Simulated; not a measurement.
Program: an electronic-structure code.

Input file:

```yaml
crystal:
  periodic: [false, false, false]
  atoms:
    - { symbol: C, position_ang: [-0.72741, -0.052051, -0.630805] }
    - { symbol: C, position_ang: [0.170517, 0.13128, 0.302412] }
    - { symbol: "N", position_ang: [0.984085, 0.297447, 1.183943] }
    - { symbol: H, position_ang: [-0.613646, 0.597691, -1.529674] }
    - { symbol: H, position_ang: [-1.508944, -0.772079, -0.497431] }
    - { symbol: H, position_ang: [1.983777, -0.271746, 1.051424] }
magnetization:
  spin_polarized: true
basis:
  gaussian: { orbitals: "6-31G*" }
hamiltonian:
  xc: blyp
  dispersion: d4
md:
  timestep: 0.25
  n_steps: 25
  ensemble: nvt_langevin
  initial_velocities: maxwell_boltzmann
  seed: 9166
```

Launched with:

```bash
$ dft run input.yaml --threads 1 --pin off --max-ram 2048MiB --backend cpu --events-out ev --progress --plain --runs-dir out
```

Task: Does this input run?

Result: The input was rejected before any iteration.

```
Error: invalid value for `md.temperature`: is required — the nvt_* ensembles, npt_langevin and the maxwell_boltzmann velocity draw need a target temperature in K
```

The BLYP-D4/6-31G* dynamics run behind this (6 atoms in its input) lasted 0.02 s of wall time on one thread of Intel Xeon 6975P-C (Granite Rapids). The host was shared with other jobs. The program was a development build.
